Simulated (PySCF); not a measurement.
Isomers of C3H4FNO. Theory: PBE0-D3(BJ)/def2-SVP geometry optimisation, gas phase (PySCF). Energies are electronic, without zero-point or thermal terms, for one conformer each. No frequencies were run at this level. Point groups hold within 0.08 Å.

Task: Order them by energy at this level, lowest first, and give relative energies in kcal/mol.
A. `[CH3:1][O:2][C@H:3]([F:4])[C:5]#[N:6]` with C1–O2–C3–F4 -71°
B. `[NH2:1][C:2](=[O:3])/[CH:4]=[CH:5]/[F:6]` with H–N1–C2–O3 0° and 180°, N1–C2–C4–C5 179°
C. `[NH2:1][C:2](=[O:3])/[CH:4]=[CH:5]\[F:6]` with H–N1–C2–O3 179° and 1°, N1–C2–C4–C5 3°
D. `[N:1]#[C:2][CH2:3][O:4][CH2:5][F:6]` with C2–C3–O4–C5 -68°, C3–O4–C5–F6 -66°
E. `[O:1]=[CH:2][NH:3]/[CH:4]=[CH:5]/[F:6]` with O1–C2–N3–C4 0°, C2–N3–C4–C5 180°
F. `[CH2:1]=[C:2]([F:3])[C:4]([NH2:5])=[O:6]` with C1–C2–C4–N5 179°

Result: F (0.0), B (1.2), C (2.0), E (11.5), D (26.4), A (30.0).

As drawn, the lowest has a C=O bond, an N–H bond and a C(=O)–N unit, which the highest lacks; the highest has a C≡N group, which the lowest lacks. Neighbours under 2.5 kcal/mol apart (C=C(F)C(N)=O and NC(=O)/C=C/F; NC(=O)/C=C/F and NC(=O)/C=C\F) can change places with a better method, another conformer or zero-point energy. NC(=O)/C=C/F and NC(=O)/C=C\F are stereoisomers, 0.8 kcal/mol apart in the conformers taken.

```
       SMILES      E (Eh)  E rel (kcal/mol)  dipole (D)  point group      A, B, C (MHz)
 C=C(F)C(N)=O  -345.91212               0.0        2.42           Cs   5511, 3605, 2180
 NC(=O)/C=C/F  -345.91025               1.2        3.25           Cs  10416, 1912, 1615
 NC(=O)/C=C\F  -345.90898               2.0        3.21            –   8093, 2537, 1932
   O=CN/C=C/F  -345.89386              11.5        4.03           Cs  14173, 1574, 1416
      N#CCOCF  -345.87013              26.4        2.01           C1   8023, 2104, 1951
CO[C@H](F)C#N  -345.86433              30.0        4.38           C1   7586, 2450, 1950
```

Task: As an exercise, what shares would exp(−E/RT) give at 1000 K from these electronic energies alone (no entropy, no degeneracies)?

Result: RT = 1.987 kcal/mol: C=C(F)C(N)=O 51.9 %, NC(=O)/C=C/F 28.7 %, NC(=O)/C=C\F 19.2 %, O=CN/C=C/F 0.2 %, N#CCOCF under 0.1 %, CO[C@H](F)C#N under 0.1 %.

Time and hardware: 6 timed runs behind this (PBE0-D3(BJ)/def2-SVP geometry optimisation; inputs of 10 atoms) took 23 to 43 s of wall time each (median 24 s), on one thread of AMD EPYC 9R14 or Arm Neoverse V1 (where recorded). Some hosts were shared with other jobs, which can slow a run.
